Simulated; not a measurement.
Nudged elastic band run: BH4NO

Input file:

```yaml
crystal:
  periodic: [false, false, false]
  atoms:
    - { symbol: B, position_ang: [0.215447, 0.074572, -0.000169] }
    - { symbol: O, position_ang: [0.45356, -0.241231, 1.299194] }
    - { symbol: H, position_ang: [-0.313705, -0.520437, 1.791583] }
    - { symbol: H, position_ang: [1.155798, 0.430319, -0.654854] }
    - { symbol: "N", position_ang: [-1.049065, 0.006492, -0.600749] }
    - { symbol: H, position_ang: [-1.891927, -0.279279, -0.134391] }
    - { symbol: H, position_ang: [-1.187008, 0.248165, -1.564013] }
basis:
  gaussian: { orbitals: def2-SVP }
hamiltonian:
  xc: { name: BHLYP }
neb:
  order_check: false
  images: 5
  f_tol: 0.05
  max_iterations: 60
  final_atoms:
    - { symbol: B, position_ang: [-0.96502694, -1.11428644, -1.80054135] }
    - { symbol: O, position_ang: [0.54739253, 0.38242025, 1.2367361] }
    - { symbol: H, position_ang: [0.76052934, -0.40653069, 1.73330352] }
    - { symbol: H, position_ang: [1.38169601, 0.68593275, 0.88140079] }
    - { symbol: "N", position_ang: [-1.35021639, -0.18807932, -0.88428657] }
    - { symbol: H, position_ang: [-2.2426389, 0.28115256, -0.92803277] }
    - { symbol: H, position_ang: [-0.74863565, 0.07799189, -0.10197872] }
  initial_path:
    images:
      - { positions_ang: [[0.215447, 0.074572, -0.000169], [0.45356, -0.241231, 1.299194], [-0.313705, -0.520437, 1.791583], [1.155798, 0.430319, -0.654854], [-1.049065, 0.006492, -0.600749], [-1.891927, -0.279279, -0.134391], [-1.187008, 0.248165, -1.564013]] }
      - { positions_ang: [[0.14408981, 0.0437079, -0.00086987], [0.61141643, -0.15259724, 1.3042178], [-0.20688945, -0.41159675, 1.75038442], [1.23384276, 0.26059507, -0.43126607], [-1.1464696, 0.00183015, -0.6593614], [-1.94316403, -0.44797022, -0.29848792], [-1.30972592, 0.42463209, -1.52801596]] }
      - { positions_ang: [[0.07273262, 0.0128438, -0.00157075], [0.76927286, -0.06396348, 1.3092416], [-0.10007389, -0.3027565, 1.70918585], [1.31188753, 0.09087114, -0.20767813], [-1.24387421, -0.0028317, -0.71797379], [-1.99440106, -0.61666144, -0.46258484], [-1.43244384, 0.60109919, -1.49201893]] }
      - { positions_ang: [[0.00137543, -0.01802031, -0.00227162], [0.92712928, 0.02467028, 1.3142654], [0.00674166, -0.19391625, 1.66798727], [1.38993229, -0.07885279, 0.0159098], [-1.34127881, -0.00749355, -0.77658619], [-2.04563809, -0.78535266, -0.62668177], [-1.55516175, 0.77756628, -1.45602189]] }
      - { positions_ang: [[-0.32075869, -0.38344235, -0.60169486], [0.80055037, 0.14392027, 1.2884223], [0.25800422, -0.26478773, 1.68975935], [1.38718686, 0.17607572, 0.3044068], [-1.34425801, -0.06768881, -0.81248632], [-2.11130503, -0.42985092, -0.7271321], [-1.28631972, 0.54437482, -1.00467417]] }
      - { positions_ang: [[-0.64289282, -0.74886439, -1.20111811], [0.67397145, 0.26317026, 1.2625792], [0.50926678, -0.33565921, 1.71153144], [1.38444143, 0.43100423, 0.59290379], [-1.3472372, -0.12788406, -0.84838644], [-2.17697197, -0.07434918, -0.82758244], [-1.01747769, 0.31118335, -0.55332644]] }
      - { positions_ang: [[-0.96502694, -1.11428644, -1.80054135], [0.54739253, 0.38242025, 1.2367361], [0.76052934, -0.40653069, 1.73330352], [1.38169601, 0.68593275, 0.88140079], [-1.35021639, -0.18807932, -0.88428657], [-2.2426389, 0.28115256, -0.92803277], [-0.74863565, 0.07799189, -0.10197872]] }
```

Launched with:

```bash
$ dft run input.yaml --threads 1 --pin off --max-ram 2048MiB --backend cpu --events-out ev --progress --plain --runs-dir out
```

Output, in part (warnings, iteration lines):

```
NEB end point (image 0): max|allowed force component| = 1.615e-2 eV/Å (the criterion of neb.relax_end_points is 1.000e-2)
NEB end point (image 6): max|allowed force component| = 1.967e-3 eV/Å (the criterion of neb.relax_end_points is 1.000e-2)
NEB iter   1: max|band force component| = 6.042e1 eV/Å  barrier→ = 23.6477 eV  barrier← = 19.3168 eV  Δτ_max = 0.1846 Å  (167 SCF iters)
NEB iter   2: max|band force component| = 2.353e1 eV/Å  barrier→ = 9.3310 eV  barrier← = 5.0001 eV  Δτ_max = 0.2000 Å  (144 SCF iters)
NEB iter   3: max|band force component| = 9.898e0 eV/Å  barrier→ = 6.0766 eV  barrier← = 1.7456 eV  Δτ_max = 0.2000 Å  (145 SCF iters)
NEB iter   4: max|band force component| = 4.865e0 eV/Å  barrier→ = 6.9103 eV  barrier← = 2.5794 eV  Δτ_max = 0.2000 Å  (154 SCF iters)
NEB iter   5: max|band force component| = 3.986e0 eV/Å  barrier→ = 6.5322 eV  barrier← = 2.2013 eV  Δτ_max = 0.2000 Å  (139 SCF iters)
NEB iter   6: max|band force component| = 3.166e0 eV/Å  barrier→ = 6.2216 eV  barrier← = 1.8907 eV  Δτ_max = 0.2000 Å  (150 SCF iters)
NEB iter   7: max|band force component| = 7.668e0 eV/Å  barrier→ = 6.2213 eV  barrier← = 1.8903 eV  Δτ_max = 0.0995 Å  (147 SCF iters)
NEB iter   8: max|band force component| = 3.056e0 eV/Å  barrier→ = 5.5661 eV  barrier← = 1.2352 eV  Δτ_max = 0.1976 Å  (140 SCF iters)
NEB iter   9: max|band force component| = 2.291e0 eV/Å  barrier→ = 4.9709 eV  barrier← = 0.6400 eV  Δτ_max = 0.1876 Å  (139 SCF iters)
NEB iter  10: max|band force component| = 1.248e1 eV/Å  barrier→ = 7.7422 eV  barrier← = 3.4112 eV  Δτ_max = 0.0956 Å  (143 SCF iters)
NEB iter  11: max|band force component| = 3.407e0 eV/Å  barrier→ = 4.9392 eV  barrier← = 0.6082 eV  Δτ_max = 0.1916 Å  (139 SCF iters)
NEB iter  12: max|band force component| = 1.259e0 eV/Å  barrier→ = 4.7137 eV  barrier← = 0.3828 eV  Δτ_max = 0.1989 Å  (151 SCF iters)
NEB iter  13: max|band force component| = 1.664e0 eV/Å  barrier→ = 4.8382 eV  barrier← = 0.5072 eV  Δτ_max = 0.0993 Å  (144 SCF iters)
NEB iter  14: max|band force component| = 2.185e0 eV/Å  barrier→ = 4.8464 eV  barrier← = 0.5155 eV  Δτ_max = 0.0501 Å  (137 SCF iters)
NEB iter  15: max|band force component| = 1.078e0 eV/Å  barrier→ = 4.8433 eV  barrier← = 0.5124 eV  Δτ_max = 0.1002 Å  (134 SCF iters)
NEB iter  16: max|band force component| = 6.677e-1 eV/Å  barrier→ = 4.8259 eV  barrier← = 0.4950 eV  Δτ_max = 0.0998 Å  (136 SCF iters)
NEB iter  17: max|band force component| = 1.223e0 eV/Å  barrier→ = 4.7872 eV  barrier← = 0.4562 eV  Δτ_max = 0.0506 Å  (134 SCF iters)
NEB iter  18: max|band force component| = 8.804e-1 eV/Å  barrier→ = 4.7633 eV  barrier← = 0.4323 eV  Δτ_max = 0.0504 Å  (136 SCF iters)
NEB iter  19: max|band force component| = 8.849e-1 eV/Å  barrier→ = 4.7412 eV  barrier← = 0.4102 eV  Δτ_max = 0.0251 Å  (135 SCF iters)
NEB iter  20: max|band force component| = 7.322e-1 eV/Å  barrier→ = 4.7328 eV  barrier← = 0.4018 eV  Δτ_max = 0.0251 Å  (130 SCF iters)
NEB iter  21: max|band force component| = 5.755e-1 eV/Å  barrier→ = 4.7263 eV  barrier← = 0.3953 eV  Δτ_max = 0.0251 Å  (130 SCF iters)
NEB iter  22: max|band force component| = 4.204e-1 eV/Å  barrier→ = 4.7215 eV  barrier← = 0.3906 eV  CI = image 3  Δτ_max = 0.0252 Å  (133 SCF iters)
NEB iter  23: max|band force component| = 2.912e-1 eV/Å  barrier→ = 4.7325 eV  barrier← = 0.4016 eV  CI = image 3  Δτ_max = 0.0505 Å  (131 SCF iters)
NEB iter  24: max|band force component| = 6.218e-1 eV/Å  barrier→ = 4.7451 eV  barrier← = 0.4141 eV  CI = image 3  Δτ_max = 0.0250 Å  (131 SCF iters)
NEB iter  25: max|band force component| = 2.719e-1 eV/Å  barrier→ = 4.7432 eV  barrier← = 0.4122 eV  CI = image 3  Δτ_max = 0.0500 Å  (131 SCF iters)
NEB iter  26: max|band force component| = 3.079e-1 eV/Å  barrier→ = 4.7360 eV  barrier← = 0.4051 eV  CI = image 3  Δτ_max = 0.0500 Å  (130 SCF iters)
NEB iter  27: max|band force component| = 3.314e-1 eV/Å  barrier→ = 4.7365 eV  barrier← = 0.4055 eV  CI = image 3  Δτ_max = 0.0252 Å  (130 SCF iters)
NEB iter  28: max|band force component| = 5.174e0 eV/Å  barrier→ = 4.7406 eV  barrier← = 0.4097 eV  CI = image 2  Δτ_max = 0.0501 Å  (131 SCF iters)
NEB iter  29: max|band force component| = 5.222e0 eV/Å  barrier→ = 5.0905 eV  barrier← = 0.7596 eV  CI = image 2  Δτ_max = 0.0989 Å  (134 SCF iters)
NEB iter  30: max|band force component| = 4.588e0 eV/Å  barrier→ = 5.6851 eV  barrier← = 1.3541 eV  CI = image 2  Δτ_max = 0.2000 Å  (135 SCF iters)
NEB iter  31: max|band force component| = 1.084e0 eV/Å  barrier→ = 6.0815 eV  barrier← = 1.7505 eV  CI = image 2  Δτ_max = 0.1873 Å  (137 SCF iters)
NEB iter  32: max|band force component| = 1.151e0 eV/Å  barrier→ = 5.8478 eV  barrier← = 1.5169 eV  CI = image 2  Δτ_max = 0.1008 Å  (140 SCF iters)
NEB iter  33: max|band force component| = 1.061e0 eV/Å  barrier→ = 5.7031 eV  barrier← = 1.3722 eV  CI = image 2  Δτ_max = 0.1964 Å  (137 SCF iters)
NEB iter  34: max|band force component| = 6.380e-1 eV/Å  barrier→ = 5.4416 eV  barrier← = 1.1107 eV  CI = image 2  Δτ_max = 0.1000 Å  (143 SCF iters)
NEB iter  35: max|band force component| = 6.098e-1 eV/Å  barrier→ = 5.3126 eV  barrier← = 0.9816 eV  CI = image 2  Δτ_max = 0.1003 Å  (129 SCF iters)
NEB iter  36: max|band force component| = 6.728e-1 eV/Å  barrier→ = 5.1653 eV  barrier← = 0.8344 eV  CI = image 2  Δτ_max = 0.0498 Å  (134 SCF iters)
NEB iter  37: max|band force component| = 9.260e-1 eV/Å  barrier→ = 5.1055 eV  barrier← = 0.7745 eV  CI = image 2  Δτ_max = 0.0251 Å  (132 SCF iters)
NEB iter  38: max|band force component| = 1.023e0 eV/Å  barrier→ = 5.0693 eV  barrier← = 0.7383 eV  CI = image 2  Δτ_max = 0.0502 Å  (130 SCF iters)
NEB iter  39: max|band force component| = 1.062e0 eV/Å  barrier→ = 4.9917 eV  barrier← = 0.6608 eV  CI = image 2  Δτ_max = 0.1004 Å  (132 SCF iters)
NEB iter  40: max|band force component| = 1.072e0 eV/Å  barrier→ = 4.8550 eV  barrier← = 0.5241 eV  CI = image 2  Δτ_max = 0.1001 Å  (135 SCF iters)
NEB iter  41: max|band force component| = 9.546e-1 eV/Å  barrier→ = 4.7372 eV  barrier← = 0.4062 eV  CI = image 2  Δτ_max = 0.2000 Å  (135 SCF iters)
NEB iter  42: max|band force component| = 3.095e0 eV/Å  barrier→ = 4.6471 eV  barrier← = 0.3161 eV  CI = image 3  Δτ_max = 0.1000 Å  (138 SCF iters)
NEB iter  43: max|band force component| = 5.865e-1 eV/Å  barrier→ = 4.6766 eV  barrier← = 0.3457 eV  CI = image 2  Δτ_max = 0.1019 Å  (132 SCF iters)
NEB iter  44: max|band force component| = 2.691e0 eV/Å  barrier→ = 4.6508 eV  barrier← = 0.3198 eV  CI = image 3  Δτ_max = 0.1002 Å  (133 SCF iters)
NEB iter  45: max|band force component| = 8.421e-1 eV/Å  barrier→ = 4.7464 eV  barrier← = 0.4155 eV  CI = image 2  Δτ_max = 0.2000 Å  (131 SCF iters)
NEB iter  46: max|band force component| = 3.241e0 eV/Å  barrier→ = 4.6667 eV  barrier← = 0.3358 eV  CI = image 3  Δτ_max = 0.1985 Å  (138 SCF iters)
NEB iter  47: max|band force component| = 1.257e0 eV/Å  barrier→ = 4.8401 eV  barrier← = 0.5091 eV  CI = image 2  Δτ_max = 0.1990 Å  (143 SCF iters)
NEB iter  48: max|band force component| = 2.838e0 eV/Å  barrier→ = 4.7601 eV  barrier← = 0.4292 eV  CI = image 3  Δτ_max = 0.1996 Å  (139 SCF iters)
NEB iter  49: max|band force component| = 1.100e0 eV/Å  barrier→ = 4.9836 eV  barrier← = 0.6527 eV  CI = image 2  Δτ_max = 0.1961 Å  (138 SCF iters)
NEB iter  50: max|band force component| = 2.411e0 eV/Å  barrier→ = 4.8641 eV  barrier← = 0.5332 eV  CI = image 3  Δτ_max = 0.2000 Å  (140 SCF iters)
NEB iter  51: max|band force component| = 1.698e0 eV/Å  barrier→ = 5.0049 eV  barrier← = 0.6739 eV  CI = image 2  Δτ_max = 0.2000 Å  (138 SCF iters)
NEB iter  52: max|band force component| = 2.185e0 eV/Å  barrier→ = 4.7748 eV  barrier← = 0.4439 eV  CI = image 3  Δτ_max = 0.1023 Å  (144 SCF iters)
NEB iter  53: max|band force component| = 2.236e0 eV/Å  barrier→ = 4.8467 eV  barrier← = 0.5158 eV  CI = image 2  Δτ_max = 0.0505 Å  (135 SCF iters)
NEB iter  54: max|band force component| = 1.448e0 eV/Å  barrier→ = 4.7848 eV  barrier← = 0.4539 eV  CI = image 2  Δτ_max = 0.1004 Å  (128 SCF iters)
NEB iter  55: max|band force component| = 2.037e0 eV/Å  barrier→ = 4.8011 eV  barrier← = 0.4701 eV  CI = image 3  Δτ_max = 0.1984 Å  (134 SCF iters)
NEB iter  56: max|band force component| = 1.821e0 eV/Å  barrier→ = 4.9751 eV  barrier← = 0.6442 eV  CI = image 2  Δτ_max = 0.2000 Å  (132 SCF iters)
NEB iter  57: max|band force component| = 2.480e0 eV/Å  barrier→ = 4.8744 eV  barrier← = 0.5435 eV  CI = image 3  Δτ_max = 0.1969 Å  (137 SCF iters)
NEB iter  58: max|band force component| = 2.319e0 eV/Å  barrier→ = 4.7536 eV  barrier← = 0.4227 eV  CI = image 2  Δτ_max = 0.1991 Å  (133 SCF iters)
NEB iter  59: max|band force component| = 2.291e0 eV/Å  barrier→ = 4.8672 eV  barrier← = 0.5363 eV  CI = image 3  Δτ_max = 0.1970 Å  (136 SCF iters)
NEB iter  60: max|band force component| = 2.087e0 eV/Å  barrier→ = 4.8579 eV  barrier← = 0.5269 eV  CI = image 2  Δτ_max = 0.1971 Å  (133 SCF iters)
Error: NEB band did not converge after 60 iterations: max|band force component| = 2.09e0 eV/Å (threshold 5.0e-2); raise `neb.max_iterations` in a new run, which can start from the last band evaluated (`neb.initial_path`, with `crystal.atoms` and `neb.final_atoms` set to its first and last images), …
```

It did not converge within its limit. The band didn't meet its force threshold, so its energies are provisional: the largest band force was still 2.09 eV/Å, and over the last iterations the top moved between 4.75 and 4.87 eV. Neighbouring images lie up to 2.4 Å apart, so the band is torn or far too coarse. The orbitals stay closed-shell, which can raise the energy where a bond breaks towards radicals; this wasn't checked here.

Final band (atoms are numbered from 1 in the order of the input):

```
image  path coordinate (Å)  energy (kJ/mol)  B1–O2 (Å)  B1–H4 (Å)  O2–H4 (Å)
    0                 0.00              0.0       1.36       1.20       2.18
    1                 2.37              3.0       1.36       1.21       2.22
    2                 4.74            468.7       1.93       2.04       0.99
    3                 6.74            443.5       2.63       2.05       0.96
    4                 7.89            432.7       2.56       2.24       0.96
    5                 9.04            422.0       3.03       2.80       0.96
    6                10.19            417.9       3.71       3.99       0.96
```

The run took 6.6 min on 1 thread of Arm Neoverse V1, with other jobs on the host, peak memory 0.12 GiB.
